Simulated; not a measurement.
The gradient vanishes at this geometry of ammonia (point group C2v).

```xyz
4

N     -0.0043     0.0006     0.0000
H     -0.6710    -0.9023     0.0056
H     -0.4146     1.0451    -0.0090
H      1.0899    -0.1433     0.0033
```
Charge 0, spin multiplicity 3.

**Question.** A frequency calculation with PBE/def2-TZVP, unrestricted as run follows. What does it show?

**Answer.** First-order saddle, 120i cm⁻¹. Harmonic wavenumbers (cm⁻¹): 120i, 193, 1046, 1730, 1937, 2303. The lowest imaginary mode moves mainly H3, H2, H4. Stepping along it and relaxing lowers the energy by 10.8 kcal/mol: it ends as a complex of H2N + H (closest contact N1···H2 3.1 Å), and the point group is then Cs (minimum of the loosely bound pieces). At this level the state lies 123.3 kcal/mol above the end found at multiplicity 1. At this point <S²> = 2.00. At the end point: Which piece holds the spin is not read from the run. At the end point: Distances between the pieces and their soft modes are only loosely converged.
